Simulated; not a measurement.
The input, for the program:

```yaml
crystal:
  periodic: [false, false, false]
  atoms:
    - {symbol: Cl, position_ang: [0.000000, -0.840515, 2.118041]}
    - {symbol: Ga, position_ang: [0.000000, 0.691492, 0.592878]}
    - {symbol: Ga, position_ang: [0.000000, -0.296113, -1.683627]}
    - {symbol: H, position_ang: [0.000000, 2.214155, 0.951803]}
basis:
  gaussian: {orbitals: cc-pVDZ}
magnetization: {spin_polarized: false, initial_magnetization: 2}
correlation: {method: sc_nevpt2, electrons: outside_noble_gas, active_space: {window: {electrons: 4, orbitals: 4}, states: [{multiplicity: 4, weights: [1, 1, 1, 1, 1, 1, 1, 1, 1, 1, 1, 1, 1, 1, 1, 1, 1, 1, 1, 1, 1, 1, 1, 1, 1, 1, 1, 1, 1, 1]}]}}
scf: {lower_state_search: off}
```

```sh
$ dft run in.yaml --threads 1 --pin off --events-out ev --progress --plain --max-ram 2393MiB
```

What does the program do with this input?

Stopped by an error. The input was made wrong on purpose (impossible set of states or weights), so the run isn't a sound calculation of what was asked.
```
these checks for a lower state are left out or cut short: stability, starts, cluster_reference, orbital_swaps, neighbouring_geometries, increment
1551 factors; integrals over basis functions are off by at most 2.3e-7 eV
mean field evaluation 1: about -117185.4852 eV, gradient 1.3e1 eV
mean field evaluation 2: about -117185.4937 eV, gradient 1.3e1 eV
mean field evaluation 4: about -117186.8243 eV, gradient 1.6e0 eV
mean field evaluation 8: about -117186.9169 eV, gradient 2.8e-1 eV
mean field -117186.92593466 eV, -4306.5400959476 hartree, gradient 1.8e-6 eV, S^2 2.000000; 0 other end points of the search recorded, 0 dependent functions left out
reference -117186.92593466 eV, -4306.5400959476 hartree; 41, 39 occupied and 36, 38 virtual orbitals, 1551 factors
Error: 4 electrons in 4 orbitals have no state of multiplicity 4
```

Timing: the run behind this (4 atoms in its input) lasted 2.8 s of wall time on one thread of Arm Neoverse V2. The host was shared, and the program was a development build.
